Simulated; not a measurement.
Nudged elastic band run: H7NSi

Input:

```yaml
crystal:
  periodic: [false, false, false]
  atoms:
    - { symbol: Si, position_ang: [-0.29816, 0.546843, 0.006972] }
    - { symbol: "N", position_ang: [0.046977, -0.042591, 1.603886] }
    - { symbol: H, position_ang: [-0.713931, -0.400917, 2.17132] }
    - { symbol: H, position_ang: [0.70632, 0.464353, 2.185058] }
    - { symbol: H, position_ang: [1.003224, 0.78327, -0.685968] }
    - { symbol: H, position_ang: [-1.082399, 1.825941, -0.069599] }
    - { symbol: H, position_ang: [-1.090312, -0.498914, -0.70623] }
    - { symbol: H, position_ang: [1.725878, -2.917091, 1.899882] }
    - { symbol: H, position_ang: [1.351604, -2.263092, 1.774179] }
basis:
  gaussian: { orbitals: def2-SVP }
hamiltonian:
  xc: pbe0
neb:
  order_check: false
  images: 5
  f_tol: 0.05
  max_iterations: 60
  final_atoms:
    - { symbol: Si, position_ang: [0.38448393, 0.03656315, -0.45329459] }
    - { symbol: "N", position_ang: [-0.03624502, -0.61899798, 2.38762062] }
    - { symbol: H, position_ang: [-0.99838463, -0.88631435, 2.59293864] }
    - { symbol: H, position_ang: [0.1807451, 0.16148955, 3.00653414] }
    - { symbol: H, position_ang: [0.59491413, 0.37403532, -1.90469052] }
    - { symbol: H, position_ang: [0.44690132, 1.32700486, 0.29103611] }
    - { symbol: H, position_ang: [-0.95751287, -0.6068568, -0.3622013] }
    - { symbol: H, position_ang: [1.48698854, -0.89241952, -0.07281452] }
    - { symbol: H, position_ang: [0.5473105, -1.39670222, 2.69437142] }
  initial_path:
    images:
      - { positions_ang: [[-0.29816, 0.546843, 0.006972], [0.046977, -0.042591, 1.603886], [-0.713931, -0.400917, 2.17132], [0.70632, 0.464353, 2.185058], [1.003224, 0.78327, -0.685968], [-1.082399, 1.825941, -0.069599], [-1.090312, -0.498914, -0.70623], [1.725878, -2.917091, 1.899882], [1.351604, -2.263092, 1.774179]] }
      - { positions_ang: [[-0.21093895, 0.39243176, 0.0174221], [0.04633638, -0.0699275, 1.80151412], [-0.74560527, -0.41942207, 2.35750142], [0.78384684, 0.34474369, 2.36271652], [1.10915054, 0.57133088, -0.62251578], [-0.97245806, 1.6531213, -0.14818811], [-0.97065318, -0.68732192, -0.64913391], [1.4554886, -2.39356948, 1.40738757], [1.1540341, -1.89358466, 1.65279607]] }
      - { positions_ang: [[-0.12371791, 0.23802051, 0.0278722], [0.04569575, -0.097264, 1.99914224], [-0.77727955, -0.43792713, 2.54368285], [0.86137369, 0.22513437, 2.54037503], [1.21507708, 0.35939176, -0.55906356], [-0.86251712, 1.4803016, -0.22677722], [-0.85099436, -0.87572984, -0.59203783], [1.1850992, -1.87004797, 0.91489315], [0.95646421, -1.52407731, 1.53141315]] }
      - { positions_ang: [[-0.03649686, 0.08360927, 0.03832231], [0.04505513, -0.1246005, 2.19677035], [-0.80895382, -0.4564322, 2.72986427], [0.93890053, 0.10552506, 2.71803355], [1.32100362, 0.14745265, -0.49561134], [-0.75257618, 1.3074819, -0.30536634], [-0.73133553, -1.06413776, -0.53494174], [0.9147098, -1.34652645, 0.42239872], [0.75889431, -1.15456997, 1.41003022]] }
      - { positions_ang: [[0.10383007, 0.06792723, -0.12554999], [0.01795508, -0.28939966, 2.26038711], [-0.87209743, -0.59972625, 2.6842224], [0.68618205, 0.12417989, 2.81420041], [1.07897379, 0.22298021, -0.9653044], [-0.35275034, 1.31398955, -0.10656552], [-0.80672798, -0.91171077, -0.47736159], [1.10546938, -1.19515747, 0.25732764], [0.68836638, -1.23528072, 1.83814395]] }
      - { positions_ang: [[0.244157, 0.05224519, -0.28942229], [-0.00914497, -0.45419882, 2.32400387], [-0.93524103, -0.7430203, 2.63858052], [0.43346357, 0.14283472, 2.91036728], [0.83694396, 0.29850776, -1.43499746], [0.04707549, 1.32049721, 0.09223529], [-0.88212042, -0.75928379, -0.41978145], [1.29622896, -1.0437885, 0.09225656], [0.61783844, -1.31599147, 2.26625769]] }
      - { positions_ang: [[0.38448393, 0.03656315, -0.45329459], [-0.03624502, -0.61899798, 2.38762062], [-0.99838463, -0.88631435, 2.59293864], [0.1807451, 0.16148955, 3.00653414], [0.59491413, 0.37403532, -1.90469052], [0.44690132, 1.32700486, 0.29103611], [-0.95751287, -0.6068568, -0.3622013], [1.48698854, -0.89241952, -0.07281452], [0.5473105, -1.39670222, 2.69437142]] }
```

Command:

```bash
$ dft run input.yaml --threads 1 --pin off --max-ram 2048MiB --backend cpu --events-out ev --progress --plain --runs-dir out
```

Output, in part (warnings, iteration lines, the closing report on the highest movable image, with atoms numbered from 0):

```
NEB end point (image 0): max|allowed force component| = 5.555e-3 eV/Å (the criterion of neb.relax_end_points is 1.000e-2)
NEB end point (image 6): max|allowed force component| = 2.455e-2 eV/Å (the criterion of neb.relax_end_points is 1.000e-2)
NEB iter   1: max|band force component| = 5.689e0 eV/Å  barrier→ = 3.4992 eV  barrier← = 3.5142 eV  Δτ_max = 0.2000 Å  (147 SCF iters)
NEB iter   2: max|band force component| = 2.248e0 eV/Å  barrier→ = 2.0026 eV  barrier← = 2.0176 eV  Δτ_max = 0.2000 Å  (123 SCF iters)
NEB iter   3: max|band force component| = 4.104e0 eV/Å  barrier→ = 1.6608 eV  barrier← = 1.6758 eV  Δτ_max = 0.1000 Å  (116 SCF iters)
NEB iter   4: max|band force component| = 8.637e-1 eV/Å  barrier→ = 1.5258 eV  barrier← = 1.5408 eV  Δτ_max = 0.1152 Å  (110 SCF iters)
NEB iter   5: max|band force component| = 7.192e-1 eV/Å  barrier→ = 1.3378 eV  barrier← = 1.3529 eV  Δτ_max = 0.2000 Å  (111 SCF iters)
NEB iter   6: max|band force component| = 8.900e-1 eV/Å  barrier→ = 1.1767 eV  barrier← = 1.1917 eV  Δτ_max = 0.1015 Å  (118 SCF iters)
NEB iter   7: max|band force component| = 1.109e0 eV/Å  barrier→ = 1.1488 eV  barrier← = 1.1638 eV  CI = image 3  Δτ_max = 0.1975 Å  (104 SCF iters)
NEB iter   8: max|band force component| = 1.180e0 eV/Å  barrier→ = 1.2833 eV  barrier← = 1.2983 eV  CI = image 3  Δτ_max = 0.2000 Å  (114 SCF iters)
NEB iter   9: max|band force component| = 1.122e0 eV/Å  barrier→ = 1.7421 eV  barrier← = 1.7571 eV  CI = image 3  Δτ_max = 0.1973 Å  (109 SCF iters)
NEB iter  10: max|band force component| = 1.562e0 eV/Å  barrier→ = 1.9450 eV  barrier← = 1.9601 eV  CI = image 3  Δτ_max = 0.1425 Å  (114 SCF iters)
NEB iter  11: max|band force component| = 6.176e-1 eV/Å  barrier→ = 1.8742 eV  barrier← = 1.8892 eV  CI = image 3  Δτ_max = 0.2000 Å  (104 SCF iters)
NEB iter  12: max|band force component| = 9.630e-1 eV/Å  barrier→ = 1.9532 eV  barrier← = 1.9682 eV  CI = image 3  Δτ_max = 0.0997 Å  (107 SCF iters)
NEB iter  13: max|band force component| = 6.471e-1 eV/Å  barrier→ = 1.8737 eV  barrier← = 1.8887 eV  CI = image 3  Δτ_max = 0.1275 Å  (101 SCF iters)
NEB iter  14: max|band force component| = 1.663e-1 eV/Å  barrier→ = 1.8372 eV  barrier← = 1.8522 eV  CI = image 3  Δτ_max = 0.0200 Å  (101 SCF iters)
NEB iter  15: max|band force component| = 9.512e-2 eV/Å  barrier→ = 1.8344 eV  barrier← = 1.8494 eV  CI = image 3  Δτ_max = 0.0581 Å  (105 SCF iters)
NEB iter  16: max|band force component| = 1.004e-1 eV/Å  barrier→ = 1.8326 eV  barrier← = 1.8476 eV  CI = image 3  Δτ_max = 0.0291 Å  (101 SCF iters)
NEB iter  17: max|band force component| = 9.605e-2 eV/Å  barrier→ = 1.8319 eV  barrier← = 1.8469 eV  CI = image 3  Δτ_max = 0.0149 Å  (101 SCF iters)
NEB iter  18: max|band force component| = 5.559e-2 eV/Å  barrier→ = 1.8315 eV  barrier← = 1.8465 eV  CI = image 3  Δτ_max = 0.0115 Å  (101 SCF iters)
NEB iter  19: max|band force component| = 4.957e-2 eV/Å  barrier→ = 1.8312 eV  barrier← = 1.8462 eV  CI = image 3  Δτ_max = 0.0000 Å  (208 SCF iters)
Total energy: -9470.44997236 eV, -348.0326171826 hartree
Atom 0 at     0.068954    -0.069721     0.111741 Å, force    -0.008149     0.000531    -0.003938 eV/Å
Atom 1 at     0.141260    -0.266946     2.003289 Å, force     0.049140    -0.000568    -0.034791 eV/Å
Atom 2 at    -0.748126    -0.330102     2.503658 Å, force    -0.002431    -0.013640    -0.003434 eV/Å
Atom 3 at     0.748022     0.406001     2.475659 Å, force    -0.014046     0.005664     0.015358 eV/Å
Atom 4 at     1.310977     0.382706    -0.579623 Å, force     0.001189    -0.001662    -0.003265 eV/Å
Atom 5 at    -0.736514     1.226355     0.166914 Å, force     0.000599    -0.000544    -0.002744 eV/Å
Atom 6 at    -0.870530    -0.985123    -0.596374 Å, force    -0.004271     0.004379    -0.000029 eV/Å
Atom 7 at     1.027822    -1.626640     0.524141 Å, force    -0.005934     0.014363     0.001184 eV/Å
Atom 8 at     0.707335    -1.238728     1.570096 Å, force    -0.016097    -0.008524     0.031658 eV/Å
Dipole moment:    -0.120169     0.197475     0.656100 e Å
```

The run converged. Neighbouring images differ by up to 1.6 eV, so the band resolves the path poorly. A vibrational analysis at the climbing image gives one clearly imaginary mode, 1350i cm⁻¹: a first-order saddle point. The orbitals stay closed-shell, which can raise the energy where a bond breaks towards radicals; this wasn't checked here.

Final band (atoms are numbered from 1 in the order of the input):

```
image  path coordinate (Å)  energy (eV)  Si1–N2 (Å)  H8–H9 (Å)  Si1–H8 (Å)
    0                 0.00         0.00        1.74       0.76        4.44
    1                 1.11         0.01        1.74       0.76        3.80
    2                 2.22         0.20        1.74       0.77        2.77
    3                 3.33         1.83        1.90       1.16        1.87
    4                 4.42         0.81        2.30       1.90        1.54
    5                 5.51         0.07        2.73       2.49        1.49
    6                 6.60        -0.02        2.95       2.97        1.49
```

Time of the run: 110 s on 1 thread of AMD EPYC 7R43 64-Core Processor (Zen 3) (shared host), peak memory 0.14 GiB.
